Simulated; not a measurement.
A run for the program: R-CCSD(T)/cc-pVTZ on C4H6 (SMILES C=CC=C), a point of a torsion scan.

Input:
```yaml
crystal:
  periodic: [false, false, false]
  atoms:
    - {symbol: C, position_ang: [1.34023943, 1.10180271, 0.70819965]}
    - {symbol: C, position_ang: [0.51295634, 0.08340330, 0.50472100]}
    - {symbol: C, position_ang: [-0.48139506, -0.00353876, -0.55399733]}
    - {symbol: C, position_ang: [-0.48109177, 0.70549481, -1.67659029]}
    - {symbol: H, position_ang: [1.33038660, 1.97964303, 0.08482382]}
    - {symbol: H, position_ang: [2.05246534, 1.09922508, 1.51542948]}
    - {symbol: H, position_ang: [0.54030397, -0.76354550, 1.17938646]}
    - {symbol: H, position_ang: [-1.26434784, -0.73372909, -0.38953180]}
    - {symbol: H, position_ang: [-1.25084574, 0.58793528, -2.41993385]}
    - {symbol: H, position_ang: [0.29194371, 1.42067180, -1.90077657]}
basis:
  gaussian:
    orbitals: cc-pVTZ
magnetization: {spin_polarized: false}
correlation: {method: ccsd_t, electrons: outside_noble_gas}
scf: {lower_state_search: off}
```

It printed:

```
WARN dft: RAYON_NUM_THREADS=2 ignored (pool sized by the plan → 2); use --threads N
Functional definition: HF
these checks for a lower state are left out or cut short: stability, starts, cluster_reference, orbital_swaps, neighbouring_geometries, increment
integrals: 0.87 GiB planned
1151 factors; integrals over basis functions are off by at most 9.1e-4 eV
mean field: 0.53 GiB planned
mean field evaluation 1: about -4214.2246 eV, gradient 3.1e1 eV
mean field evaluation 2: about -4214.2283 eV, gradient 3.1e1 eV
mean field evaluation 4: about -4216.9643 eV, gradient 3.0e0 eV
mean field evaluation 8: about -4216.9956 eV, gradient 1.9e-1 eV
mean field -4216.99574389 eV, -154.9717352057 hartree, gradient 3.2e-6 eV, S^2 0.000000; 0 other end points of the search recorded, 0 dependent functions left out
4 core orbitals not correlated
reference -4216.99574389 eV, -154.9717352057 hartree; 11, 11 occupied and 189, 189 virtual orbitals, 1151 factors
second order -17.69649044 eV of doubles, -0.00000000 eV of singles
coupled cluster: 2.70 GiB planned
cycle   1  -18.10421993 eV  change   -4.1e-1 eV  update   8.9e-2
cycle   2  -18.58003484 eV  change   -4.8e-1 eV  update   2.9e-2
cycle   3  -18.67506304 eV  change   -9.5e-2 eV  update   1.3e-2
cycle   4  -18.67257200 eV  change    2.5e-3 eV  update   3.9e-3
cycle   5  -18.67348809 eV  change   -9.2e-4 eV  update   1.5e-3
cycle   6  -18.67386530 eV  change   -3.8e-4 eV  update   4.0e-4
cycle   7  -18.67375976 eV  change    1.1e-4 eV  update   1.7e-4
cycle   8  -18.67376461 eV  change   -4.9e-6 eV  update   7.4e-5
cycle   9  -18.67376145 eV  change    3.2e-6 eV  update   2.8e-5
cycle  10  -18.67374364 eV  change    1.8e-5 eV  update   9.3e-6
perturbative correction -0.86877406 eV, -0.0319268580 hartree
Total energy: -4236.53826160 eV, -155.6899094848 hartree
Checks for a lower state left out: stability, starts, cluster_reference, orbital_swaps, neighbouring_geometries, increment
```

The calculation finished and met its thresholds.

Cost: very roughly 120 core-seconds.
